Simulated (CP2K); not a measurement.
# CH5OSi (SMILES [CH2][SiH2]O) at GFN2-xTB, part 2 of 2

CP2K 2026.2.

### Step 3. The singlet cation at the same level

The input, molecule.inp:

```
&GLOBAL
  PROJECT_NAME molecule
  RUN_TYPE ENERGY
  PRINT_LEVEL MEDIUM
&END

&FORCE_EVAL
  METHOD Quickstep
  &DFT
    CHARGE 1
    &QS
      METHOD XTB
      EPS_DEFAULT 1.0E-10
      &XTB
        GFN_TYPE TBLITE
        &TBLITE
          METHOD GFN2
        &END
        CHECK_ATOMIC_CHARGES F
      &END
    &END
    &POISSON
      PERIODIC NONE
      POISSON_SOLVER ANALYTIC
    &END
    &SCF
      SCF_GUESS ATOMIC
      EPS_SCF 1.0E-06
      MAX_SCF 150
      ADDED_MOS 4
      &DIAGONALIZATION
        ALGORITHM STANDARD
      &END
      &MIXING
        METHOD DIRECT_P_MIXING
        ALPHA 0.4
      &END
      &SMEAR ON
        METHOD FERMI_DIRAC
        ELECTRONIC_TEMPERATURE [K] 300
      &END
    &END
    &PRINT
      &MOMENTS
        PERIODIC F
        REFERENCE COM
        MAX_MOMENT 1
      &END
      &MO ON
        ENERGIES T
        OCCUPATION_NUMBERS T
        NDIGITS 6
        &EACH
          QS_SCF 0
        &END
        ADD_LAST NUMERIC
      &END
      &HIRSHFELD OFF
      &END
    &END
  &END
  &SUBSYS
    # box in angstrom
    &CELL
      ABC 11.2 10.7 11.4
      PERIODIC NONE
    &END
    &COORD
      UNIT bohr
      C     -1.6279991     0.9785002    -1.4955293
      Si     1.2358809    -0.0098266     0.2099486
      O      0.5722091    -1.3689176     2.9373903
      H     -1.8345461     0.7876378    -3.5281187
      H     -3.2183926     1.8736635    -0.5542567
      H      2.8262744     2.1941610     0.9082024
      H      2.7041981    -1.7239971    -1.4736084
      H     -0.4833919    -2.8389356     2.8901471
    &END
    &TOPOLOGY
      &CENTER_COORDINATES
      &END
    &END
  &END
&END
```

Launch:

```console
$ OMP_NUM_THREADS=1 cp2k.psmp -i molecule.inp > molecule.out 2>&1
```

What it wrote:

```text
CP2K| version string:                                       CP2K version 2026.2
 CP2K| Input file name                                              molecule.inp

 GLOBAL| Basis set file name                                           BASIS_SET
 GLOBAL| Potential file name                                           POTENTIAL
 GLOBAL| Coordinate file name                                      __STD_INPUT__
 GLOBAL| Method name                                                        CP2K
 GLOBAL| Project name                                                   molecule
 GLOBAL| Run type                                                         ENERGY
 GLOBAL| FFT library                                                       FFTW3
 GLOBAL| Diagonalization library                                       ScaLAPACK
 GLOBAL| Global print level                                               MEDIUM
 GLOBAL| Total number of message passing processes                             1
 GLOBAL| Number of threads for this process                                    1
 GLOBAL| CPU model name                                                  UNKNOWN

 CELL| Volume [angstrom^3]:                                          1366.176000
 CELL| Vector a [angstrom]:      11.200     0.000     0.000   |a| =    11.200000
 CELL| Vector b [angstrom]:       0.000    10.700     0.000   |b| =    10.700000
 CELL| Vector c [angstrom]:       0.000     0.000    11.400   |c| =    11.400000
 CELL| Angle (b,c), alpha [degree]:                                    90.000000
 CELL| Angle (a,c), beta  [degree]:                                    90.000000
 CELL| Angle (a,b), gamma [degree]:                                    90.000000
 CELL| Numerically orthorhombic:                                             YES
 CELL| Periodicity                                                          NONE

 GENERATE|  Preliminary Number of Bonds generated:                             0
 GENERATE|  Achieved consistency in connectivity generation.

                  #####   #####        #     #   #     #       #
                 #     # #     #      #    ##### #     #   # #####  ####
                 #     # #           #       #   ###   #       #   #    #
                 #     #  #####     #        #   #  #  #   #   #   ######
                 #   # #       #   #         #   #   # #   #   #   #
                 #    #  #     #  #          #   #  #  # # #   #    #   #
                  #### #  #####  #           #   ###   ##  #   #     ###

                                   GFN2-xTB
                                 Version 0.0

 xTB| Parameter file                                             xTB1_parameters
 xTB| Basis expansion STO-NG                                                   6
 xTB| Basis expansion STO-NG for Hydrogen                                      4
 xTB| Repulsive pair potential accuracy                               0.1000E-09
 xTB| Repulsive enhancement factor                                      0.000000
 xTB| Halogen interaction potential                                            T
 xTB| Halogen interaction potential cutoff radius                         20.000
 xTB| Nonbonded interactions                                                   F
 xTB| vdW potential type:                                              DFTD3(BJ)
 xTB| D3 Dispersion: Parameter                                         dftd3.dat
 xTB| Huckel constants ks kp kd                        1.850     2.250     2.000
 xTB| Huckel constants ksp k2sh                                  2.080     2.850
 xTB| Mataga-Nishimoto exponent                                            2.000
 xTB| Repulsion potential exponent                                         1.500
 xTB| Coordination number scaling kcn(s) kcn(p) kc     0.006    -0.003    -0.005
 xTB| Electronegativity scaling                                           -0.007
 xTB| Halogen potential scaling kxr kx2                          1.300     0.440
 xTB| SCC mixer:                                                       AUTO
 xTB| tblite accuracy:                                                 1.000E+00
 xTB| tblite SCC mixer damping:                                            0.400
 xTB| tblite SCC mixer iterations:                                           250
 xTB| tblite SCC mixer memory:                                               250
 xTB| tblite SCC mixer solver:                                         GVD
 xTB| tblite SCC mixer omega0:                                         1.000E-02
 xTB| tblite SCC mixer min weight:                                     1.000E+00
 xTB| tblite SCC mixer max weight:                                     1.000E+05
 xTB| tblite SCC mixer weight factor:                                  1.000E-02

 ATOMIC KIND INFORMATION

  1. Atomic kind: C                                     Number of atoms:       1

     Orbital Basis Set                                                 C _STO-4G

       Number of orbital shell sets:                                           2
       Number of orbital shells:                                               2
       Number of primitive Cartesian functions:                                8
       Number of Cartesian basis functions:                                    4
       Number of spherical basis functions:                                    4
       Norm type:                                                              3

     AE Potential information for                                         Carbon
       Gaussian exponent of the core charge distribution:               3.373250
       Electronic configuration (s p d ...):                       2   2   0   0

[... 102 lines left out ...]
 POISSON| Solver                                                        ANALYTIC
 POISSON| Periodicity                                                       NONE

 Extrapolation method: initial_guess

 Number of electrons:                                                         18
 Number of occupied orbitals:                                                 10
 Number of molecular orbitals:                                                22

 Number of orbital functions:                                                 22
 Number of independent orbital functions:                                     22

 SCF WAVEFUNCTION OPTIMIZATION

  Step     Update method      Time    Convergence         Total energy    Change
  ------------------------------------------------------------------------------
     1 TBLite/Diag 0.40E+00    0.0     1.41458049        -6.4776268398 -6.48E+00
     2 TBLite/Diag 0.40E+00    0.0     1.54957412        -9.2567972722 -2.78E+00
     3 TBLite/Diag 0.40E+00    0.0     0.25447696        -9.7726668334 -5.16E-01
     4 TBLite/Diag 0.40E+00    0.0     0.32336484        -9.8931236231 -1.20E-01
     5 TBLite/Diag 0.40E+00    0.0     0.24160480        -9.8989859366 -5.86E-03
     6 TBLite/Diag 0.40E+00    0.0     0.25715642        -9.9076463932 -8.66E-03
     7 TBLite/Diag 0.40E+00    0.0     0.21904568        -9.9330380496 -2.54E-02
     8 TBLite/Diag 0.40E+00    0.0     0.03863693        -9.9440580866 -1.10E-02
     9 TBLite/Diag 0.40E+00    0.0     0.04102312        -9.9537853601 -9.73E-03
    10 TBLite/Diag 0.40E+00    0.0     0.00366538        -9.9537415563  4.38E-05
    11 TBLite/Diag 0.40E+00    0.0     0.03805963        -9.9562446324 -2.50E-03
    12 TBLite/Diag 0.40E+00    0.0     0.00252205        -9.9562791824 -3.45E-05
    13 TBLite/Diag 0.40E+00    0.0     0.00123934        -9.9562677082  1.15E-05
    14 TBLite/Diag 0.40E+00    0.0     0.00389245        -9.9563010169 -3.33E-05
    15 TBLite/Diag 0.40E+00    0.0     0.00026355        -9.9563010337 -1.68E-08
    16 TBLite/Diag 0.40E+00    0.0     0.00021162        -9.9563010751 -4.14E-08
    17 TBLite/Diag 0.40E+00    0.0     0.00014767        -9.9563011059 -3.08E-08
    18 TBLite/Diag 0.40E+00    0.0     0.00007208        -9.9563011169 -1.10E-08
    19 TBLite/Diag 0.40E+00    0.0     0.00000925        -9.9563011174 -5.25E-10
    20 TBLite/Diag 0.40E+00    0.0     0.00001395        -9.9563011176 -2.47E-10
    21 TBLite/Diag 0.40E+00    0.0     0.00000875        -9.9563011177 -6.56E-11
    22 TBLite/Diag 0.40E+00    0.0     0.00000059        -9.9563011177 -1.02E-12

  *** SCF run converged in    22 steps ***

  Core Hamiltonian energy:                                    -10.17948833509219
  Repulsive potential energy:                                   0.09577507246157
  Electrostatic energy:                                         0.12977608781033
  Self-consistent dispersion energy:                           -0.00236530819306
  Non-self consistent dispersion energy:                        0.00000146580652
  Correction for halogen bonding:                               0.00000000000000
  Electronic entropic energy:                                  -0.00000010050356
  Fermi energy:                                                -0.62489587287580

  Total energy:                                                -9.95630111771040
  Total energy (extrapolated to T->0):                         -9.95630106745861

 MULLIKEN POPULATION ANALYSIS

  # Atom   Element   Kind        Atomic population                    Net charge
       1     C          1                 4.065960                     -0.065960
       2     Si         2                 3.466468                      0.533532
       3     O          3                 6.383177                     -0.383177
[... 4 lines of this table left out ...]
       8     H          4                 0.638868                      0.361132
 # Total charge                          18.000000                      1.000000

 TB_DIPOLE| Dipole type                                             non-periodic
 TB_DIPOLE| Ref. Point [Bohr]      11.17610298      10.26671555      11.60919111
 TB_DIPOLE| Moment [a.u.]          -0.28722381       0.21853638      -1.08727302
 TB_DIPOLE| Moment [Debye]         -0.73005003       0.55546402      -2.76357209
 TB_DIPOLE| Derivative [a.u.]       0.00000000       0.00000000       0.00000000

 MO| EIGENVALUES AND OCCUPATION NUMBERS
 MO|
 MO|  Index      Eigenvalue [a.u.]        Eigenvalue [eV]             Occupation
 MO|      1              -0.993800             -27.042674               2.000000
 MO|      2              -0.856232             -23.299270               2.000000
 MO|      3              -0.806402             -21.943302               2.000000
[... 18 lines of this table left out ...]
 MO|     22               0.484428              13.181966               0.000000
 MO| Sum:                                                              18.000000
 MO| E(Fermi):           -0.624896 a.u.        -17.004281 eV

 ENERGY| Total FORCE_EVAL ( QS ) energy [hartree]             -9.956301117710396

 MEMORY| Estimated peak process memory [MiB]                                 139

 -------------------------------------------------------------------------------
 ----                             MULTIGRID INFO                            ----
 -------------------------------------------------------------------------------
 total grid count     :           930              cutoff [a.u.]            1.00

 -------------------------------------------------------------------------------
 -                                                                             -
 -                                T I M I N G                                  -
 -                                                                             -
 -------------------------------------------------------------------------------
 SUBROUTINE                       CALLS  ASD         SELF TIME        TOTAL TIME
                                MAXIMUM       AVERAGE  MAXIMUM  AVERAGE  MAXIMUM
 CP2K                                 1  1.0    0.004    0.004    0.064    0.064
 qs_energies                          1  2.0    0.000    0.000    0.055    0.055
 scf_env_do_scf                       1  3.0    0.000    0.000    0.050    0.050
 scf_env_do_scf_inner_loop           22  4.0    0.006    0.006    0.050    0.050
 qs_scf_new_mos                      22  5.0    0.000    0.000    0.033    0.033
 calculate_dm_sparse                 23  6.0    0.000    0.000    0.019    0.019
 cp_dbcsr_plus_fm_fm_t               23  7.0    0.000    0.000    0.019    0.019
 dbcsr_multiply_generic              23  8.0    0.001    0.001    0.014    0.014
 qs_ks_update_qs_env                 22  5.0    0.000    0.000    0.008    0.008
 rebuild_ks_matrix                   22  6.0    0.000    0.000    0.008    0.008
 build_tblite_ks_matrix              22  7.0    0.007    0.007    0.008    0.008
 make_m2s                            46  9.0    0.000    0.000    0.007    0.007
 copy_dbcsr_to_fm                    45  6.4    0.000    0.000    0.007    0.007
 qs_diis_b_step                      21  6.0    0.000    0.000    0.006    0.006
 dbcsr_complete_redistribute         91  8.2    0.003    0.003    0.006    0.006
 -------------------------------------------------------------------------------

 -------------------------------------------------------------------------------
```

Wall time 0.46 s (1 thread of Arm Neoverse N1, shared host); peak memory 0.14 GiB.

### Step 4. What came out

The summary covers parts 1 to 2.

Level: GFN2-xTB.

| quantity | value |
| --- | --- |
| doublet CH5OSi: total energy | -10.44905 Eh |
| doublet CH5OSi: dipole moment (from atomic charges alone) | 1.11 D |
| doublet CH5OSi: HOMO energy (highest over α and β) | -9.83 eV |
| doublet CH5OSi: LUMO energy (lowest over α and β) | -8.66 eV |
| doublet CH5OSi: dispersion energy | -8.85 kJ/mol |
| singlet cation: total energy | -9.95630 Eh |
| singlet cation: HOMO energy | -17.35 eV |
| singlet cation: LUMO energy | -16.66 eV |
| singlet cation: HOMO–LUMO gap | 0.68 eV |
| singlet cation: dispersion energy | -6.21 kJ/mol |
| vertical ionisation energy (to the singlet cation) | 13.408 eV |

What this shows: Removing an electron at fixed nuclei costs 13.41 eV (1294 kJ/mol). Only the singlet of the ionised species was computed; a triplet could lie lower. No empirical shift is applied, and without it xTB methods put this difference several eV too high. The dipole (doublet CH5OSi) comes from point charges on the atoms alone, without atomic dipoles, so it is partial.
